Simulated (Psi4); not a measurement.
**AlF2 (SMILES [F][Al][F]) at UM06-2X/def2-TZVPP**

What is the vertical doublet–quartet gap of AlF2 at UM06-2X/def2-TZVPP? 

The calculation is run with Psi4 1.11.

### 1 Starting point

The species is AlF2 (3 atoms), meant as a doublet with charge 0. SMILES: `[F][Al][F]`. Geometry: relaxed at PBE0-D4/def2-TZVP.

Bond lengths: F1–Al2 1.647 Å, Al2–F3 1.647 Å. Angles: F1–Al2–F3 119.7°.

### 2 Energy and forces at UM06-2X/def2-TZVPP

input.inp

```
memory 1.6 GB

molecule mol {
  0 2
  F      0.533000    -1.361200     0.136400
  Al     0.388700     0.275400     0.245200
  F     -0.932500     1.021000    -0.394800
  symmetry c1
  no_reorient
  no_com
}

set globals {
  basis                def2-TZVPP
  reference            uks
  puream               true
  e_convergence        1e-09
  d_convergence        1e-08
  scf_type             pk
  dft_radial_points    99
  dft_spherical_points 590
  maxiter              200
}

e_tot, wfn = gradient('m06-2x', return_wfn=True)
oeprop(wfn, 'WIBERG_LOWDIN_INDICES', 'DIPOLE', 'MAYER_INDICES', title='M06-2X')
```

Run with:

```
$ psi4 -i input.inp -o input.out -n 1
```

input.out:

```text
[...]
  Running in c1 symmetry.
[...]
  Nuclear repulsion =   90.260752901983054
[...]
  Multiplicity = 2
[...]
  Nalpha       = 16
  Nbeta        = 15
[...]
    Number of basis functions: 104
[...]
   @UKS iter   1:  -442.11029569154925   -7.25386e-01   6.03990e-03 DIIS/ADIIS
[...]
   @UKS iter  14:  -442.24094049145668   -1.42109e-12   1.92012e-09 DIIS
[...]
   @S^2 Observed:                7.508977779E-01
[...]
    Orbital Energies [Eh]
    ---------------------
    Alpha Occupied:
       1A    -56.897615     2A    -25.221878     3A    -25.221876
       4A     -4.426976     5A     -2.930166     6A     -2.929869
       7A     -2.927488     8A     -1.307091     9A     -1.299435
      10A     -0.588735    11A     -0.554195    12A     -0.527535
      13A     -0.522443    14A     -0.509068    15A     -0.503885
      16A     -0.292061
    Alpha Virtual:
      17A     -0.024599    18A      0.049305    19A      0.060824
      20A      0.172378    21A      0.196175    22A      0.201027
      23A      0.227493    24A      0.235566    25A      0.250089
[...]
  @UKS Final Energy:  -442.24094049145668
   => Energetics <=
    Nuclear Repulsion Energy =             90.2607529019830537
    One-Electron Energy =                -796.5271354566800710
    Two-Electron Energy =                 282.9214919811681170
    DFT Exchange-Correlation Energy =     -18.8960499179278472
    Empirical Dispersion Energy =           0.0000000000000000
    VV10 Nonlocal Energy =                  0.0000000000000000
    Total Energy =                       -442.2409404914566835
[...]
  -Total Gradient:
     Atom            X                  Y                   Z
    ------   -----------------  -----------------  -----------------
       1        0.000507477697    -0.002490051418    -0.000007390908
       2        0.001292082386     0.000983593727     0.000822704137
       3       -0.001901086685     0.001429503719    -0.000879919743
[...]
 Multipole Moments:
 ------------------------------------------------------------------------------------
     Multipole            Electronic (a.u.)      Nuclear  (a.u.)        Total (a.u.)
 ------------------------------------------------------------------------------------
 L = 1.  Multiply by 2.5417464519 to convert [e a0] to [Debye]
 Dipole X            :         -2.1870712            2.7544648            0.5673936
 Dipole Y            :         -0.5500622            0.9796340            0.4295718
 Dipole Z            :         -1.2679395            1.6289439            0.3610044
 Magnitude           :                                                    0.7979923
[...]
```

Run time: 24 s. Hardware: 1 thread of Intel Xeon 6975P-C (Granite Rapids), shared host; peak memory 0.7 GiB.

### 3 The quartet: a single-point energy at UM06-2X/def2-TZVPP

alf2_ase.py

```python
import numpy as np
from ase.calculators.psi4 import Psi4
from ase import Atoms

a = Atoms(['F', 'Al', 'F'], positions=[
    [0.533000, -1.361200, 0.136400],
    [0.388700, 0.275400, 0.245200],
    [-0.932500, 1.021000, -0.394800],
])
calc = Psi4(atoms=a, method='m06-2x', basis='def2-TZVPP', memory='1600MB', num_threads=1, charge=0, multiplicity=4, label='alf2', reference='uks')
calc.psi4.set_options({'puream': True, 'e_convergence': 1e-09, 'd_convergence': 1e-08, 'scf_type': 'pk', 'dft_radial_points': 99, 'dft_spherical_points': 590, 'maxiter': 200})
a.calc = calc

print(f'energy: {a.get_potential_energy():.6f} eV')
```

Run with:

```
$ python alf2_ase.py
```

alf2.dat:

```text
[...]
  Running in c1 symmetry.
[...]
  Nuclear repulsion =   90.260752901983054
[...]
  Multiplicity = 4
[...]
  Nalpha       = 17
  Nbeta        = 14
[...]
    Number of basis functions: 104
[...]
   @UKS iter   1:  -441.87235883775918   -4.87449e-01   2.72784e-03 DIIS/ADIIS
[...]
   @UKS iter  15:  -441.89620108030249   -6.99174e-12   3.93358e-09 DIIS
[...]
   @S^2 Observed:                3.765836122E+00
[...]
    Orbital Energies [Eh]
    ---------------------
    Alpha Occupied:
       1A    -56.882212     2A    -25.372773     3A    -25.372754
       4A     -4.415955     5A     -2.919983     6A     -2.919523
       7A     -2.919060     8A     -1.447790     9A     -1.441704
      10A     -0.707838    11A     -0.683843    12A     -0.677226
      13A     -0.673252    14A     -0.649035    15A     -0.641676
      16A     -0.295534    17A     -0.149543
    Alpha Virtual:
      18A      0.022248    19A      0.048609    20A      0.170795
      21A      0.180998    22A      0.181517    23A      0.216261
      24A      0.217265    25A      0.223230    26A      0.250930
[...]
  @UKS Final Energy:  -441.89620108030249
   => Energetics <=
    Nuclear Repulsion Energy =             90.2607529019830537
    One-Electron Energy =                -794.1672049748905238
    Two-Electron Energy =                 280.8208749311191355
    DFT Exchange-Correlation Energy =     -18.8106239385141762
    Empirical Dispersion Energy =           0.0000000000000000
    VV10 Nonlocal Energy =                  0.0000000000000000
    Total Energy =                       -441.8962010803024896
[...]
 Multipole Moments:
 ------------------------------------------------------------------------------------
     Multipole            Electronic (a.u.)      Nuclear  (a.u.)        Total (a.u.)
 ------------------------------------------------------------------------------------
 L = 1.  Multiply by 2.5417464519 to convert [e a0] to [Debye]
 Dipole X            :         -0.3964188            0.1418847           -0.2545341
 Dipole Y            :         -0.3002150            0.1074172           -0.1927978
 Dipole Z            :         -0.2522316            0.0902738           -0.1619578
 Magnitude           :                                                    0.3580348
[...]
```

Standard output:

```text
Memory set to   1.490 GiB by Python driver.
  Threads set to 1 by Python driver.

  Memory set to   1.490 GiB by Python driver.
  Threads set to 1 by Python driver.
energy: -12024.608110 eV
```

Wall time 20 s (1 thread of Intel Xeon 6975P-C (Granite Rapids), shared host); peak memory 0.72 GiB.

### 4 Results

Level: UM06-2X/def2-TZVPP.

| quantity | value |
| --- | --- |
| doublet: total energy | -442.24094 Eh |
| doublet: dipole moment | 2.03 D |
| doublet: HOMO energy (highest over α and β) | -7.95 eV |
| doublet: LUMO energy (lowest over α and β) | -5.41 eV |
| doublet: ⟨S²⟩ | 0.751 |
| doublet: largest force on an atom | 0.131 eV/Å |
| quartet: total energy | -441.89620 Eh |
| quartet: dipole moment | 0.91 D |
| quartet: HOMO energy (highest over α and β) | -4.07 eV |
| quartet: ⟨S²⟩ | 3.766 |
| vertical energy of the quartet above the doublet | 9.381 eV |

**Reading.** At this shape the quartet lies 9.38 eV (905 kJ/mol) above the doublet.
